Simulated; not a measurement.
Potential energy curve for FLi, triplet (an excited spin state: the ground state is a singlet).

UKS-PBE = unrestricted PBE/cc-pVDZ; UKS-CAM-B3LYP = unrestricted CAM-B3LYP/cc-pVDZ; FCI = full CI/cc-pVDZ, frozen core.

Energies relative to the lowest point of each curve between 2.01 and 2.99 Å, where full CI is lowest, in mEh; the last columns give the error against full CI:

```json
[
 {"R / Å": "1.33", "UKS-PBE": "92.7", "UKS-CAM-B3LYP": "88.6", "FCI": "98.0", "UKS-PBE − FCI": "-5.3", "UKS-CAM-B3LYP − FCI": "-9.5"},
 {"R / Å": "1.44", "UKS-PBE": "52.0", "UKS-CAM-B3LYP": "48.5", "FCI": "55.4", "UKS-PBE − FCI": "-3.3", "UKS-CAM-B3LYP − FCI": "-6.9"},
 {"R / Å": "1.53", "UKS-PBE": "31.9", "UKS-CAM-B3LYP": "29.1", "FCI": "34.3", "UKS-PBE − FCI": "-2.4", "UKS-CAM-B3LYP − FCI": "-5.2"},
 {"R / Å": "1.62", "UKS-PBE": "19.3", "UKS-CAM-B3LYP": "17.1", "FCI": "20.9", "UKS-PBE − FCI": "-1.7", "UKS-CAM-B3LYP − FCI": "-3.8"},
 {"R / Å": "1.68", "UKS-PBE": "13.6", "UKS-CAM-B3LYP": "11.8", "FCI": "14.9", "UKS-PBE − FCI": "-1.3", "UKS-CAM-B3LYP − FCI": "-3.1"},
 {"R / Å": "1.77", "UKS-PBE": "7.9", "UKS-CAM-B3LYP": "6.6", "FCI": "8.9", "UKS-PBE − FCI": "-1.0", "UKS-CAM-B3LYP − FCI": "-2.3"},
 {"R / Å": "1.81", "UKS-PBE": "6.1", "UKS-CAM-B3LYP": "5.0", "FCI": "7.0", "UKS-PBE − FCI": "-0.9", "UKS-CAM-B3LYP − FCI": "-2.0"},
 {"R / Å": "1.86", "UKS-PBE": "4.4", "UKS-CAM-B3LYP": "3.4", "FCI": "5.1", "UKS-PBE − FCI": "-0.7", "UKS-CAM-B3LYP − FCI": "-1.7"},
 {"R / Å": "1.91", "UKS-PBE": "3.1", "UKS-CAM-B3LYP": "2.3", "FCI": "3.7", "UKS-PBE − FCI": "-0.7", "UKS-CAM-B3LYP − FCI": "-1.4"},
 {"R / Å": "2.01", "UKS-PBE": "1.4", "UKS-CAM-B3LYP": "0.9", "FCI": "1.9", "UKS-PBE − FCI": "-0.5", "UKS-CAM-B3LYP − FCI": "-1.0"},
 {"R / Å": "2.10", "UKS-PBE": "0.6", "UKS-CAM-B3LYP": "0.3", "FCI": "1.0", "UKS-PBE − FCI": "-0.4", "UKS-CAM-B3LYP − FCI": "-0.7"},
 {"R / Å": "2.19", "UKS-PBE": "0.1", "UKS-CAM-B3LYP": "0.0", "FCI": "0.4", "UKS-PBE − FCI": "-0.3", "UKS-CAM-B3LYP − FCI": "-0.4"},
 {"R / Å": "2.33", "UKS-PBE": "0.0", "UKS-CAM-B3LYP": "0.0", "FCI": "0.1", "UKS-PBE − FCI": "-0.1", "UKS-CAM-B3LYP − FCI": "-0.1"},
 {"R / Å": "2.49", "UKS-PBE": "0.2", "UKS-CAM-B3LYP": "0.3", "FCI": "0.0", "UKS-PBE − FCI": "0.2", "UKS-CAM-B3LYP − FCI": "0.3"},
 {"R / Å": "2.69", "UKS-PBE": "0.8", "UKS-CAM-B3LYP": "0.8", "FCI": "0.1", "UKS-PBE − FCI": "0.8", "UKS-CAM-B3LYP − FCI": "0.7"},
 {"R / Å": "2.99", "UKS-PBE": "2.0", "UKS-CAM-B3LYP": "1.7", "FCI": "0.3", "UKS-PBE − FCI": "1.7", "UKS-CAM-B3LYP − FCI": "1.4"},
 {"R / Å": "3.26", "UKS-PBE": "3.1", "UKS-CAM-B3LYP": "2.5", "FCI": "0.5", "UKS-PBE − FCI": "2.5", "UKS-CAM-B3LYP − FCI": "2.0"},
 {"R / Å": "3.63", "UKS-PBE": "4.4", "UKS-CAM-B3LYP": "3.6", "FCI": "0.8", "UKS-PBE − FCI": "3.6", "UKS-CAM-B3LYP − FCI": "2.7"},
 {"R / Å": "4.05", "UKS-PBE": "5.5", "UKS-CAM-B3LYP": "4.4", "FCI": "—", "UKS-PBE − FCI": "—", "UKS-CAM-B3LYP − FCI": "—"},
 {"R / Å": "4.65", "UKS-PBE": "6.3", "UKS-CAM-B3LYP": "5.1", "FCI": "—", "UKS-PBE − FCI": "—", "UKS-CAM-B3LYP − FCI": "—"},
 {"R / Å": "5.38", "UKS-PBE": "6.8", "UKS-CAM-B3LYP": "5.5", "FCI": "—", "UKS-PBE − FCI": "—", "UKS-CAM-B3LYP − FCI": "—"},
 {"R / Å": "6.27", "UKS-PBE": "7.2", "UKS-CAM-B3LYP": "5.8", "FCI": "—", "UKS-PBE − FCI": "—", "UKS-CAM-B3LYP − FCI": "—"}
]
```

UKS-PBE is furthest from FCI at 1.33 (-5.3 mEh, below); its mean absolute error over the points is 1.5 mEh.

UKS-CAM-B3LYP is furthest from FCI at 1.33 (-9.5 mEh, below); its mean absolute error over the points is 2.5 mEh.

A dash means that the run gave no value there, or that the column was ended at a point which the program doubted or which failed a test of continuity chosen for this set; such a test can also cut sound points.

No counterpoise correction is applied, so in this small basis the shallow wells include basis-set superposition error.
